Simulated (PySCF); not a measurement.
## chlorine monofluoride and methanimine

A gas-phase complex of chlorine monofluoride and methanimine; neutral, singlet. The structure comes from a short search (a few tight-binding starts) and was relaxed by PBE0-D3(BJ)/def2-SVPD; another way of binding may lie lower. No frequency run checks that it is a minimum.

Parts: 1 = chlorine monofluoride (FCl), atoms 1–2; 2 = methanimine (C=N), atoms 3–7.

Coordinates in Å:
```
Cl1     1.638   -0.115   -0.285
F2      0.222   -0.128    0.734
C3      3.293   -0.448   -2.789
N4      3.346   -0.116   -1.573
H5      2.326   -0.755   -3.208
H6      4.173   -0.441   -3.446
H7      4.254    0.165   -1.204
```

| contact | kind (by geometry) | distance (Å) | angle (°) |
| --- | --- | --- | --- |
| Cl1···N4 | short halogen bond | 2.140 | 179 |

Interaction energies are complex less parts, with the parts frozen as they stand in it; counterpoise-corrected, in kcal/mol (PySCF). The CCSD(T) estimate is Hartree-Fock/aug-cc-pVTZ, plus the MP2 correlation part extrapolated as X⁻³ from aug-cc-pVDZ and aug-cc-pVTZ, plus CCSD(T) less MP2 in aug-cc-pVDZ; noble-gas cores are frozen. It isn't the exact limit.

Problem. Give the interaction energy at each level run.

Solution. 
| level | interaction | superposition error removed |
| --- | --- | --- |
| Hartree-Fock/aug-cc-pVTZ | -5.41 | - |
| MP2/aug-cc-pVTZ | -15.09 | -1.14 |
| CCSD(T), estimated basis limit | -12.84 | - |

Problem. What holds them together? Decompose the MP2/aug-cc-pVTZ energy: frozen parts, their antisymmetrised product, then relaxation.

Solution. electrostatic -46.4, Pauli repulsion +75.4, orbital relaxation -34.7, correlation -10.6 kcal/mol, which sum to the value before the counterpoise correction, the first three by Hartree-Fock. Of the attraction, 51 % is electrostatic, 38 % is orbital relaxation, 12 % is correlation.

Cost: the PySCF run behind this (7 atoms in its input) took 3.4 min of wall time on one thread of Intel Xeon Platinum 8488C, with a peak memory of 2.2 GiB. The host was shared with other jobs, which can slow a run.
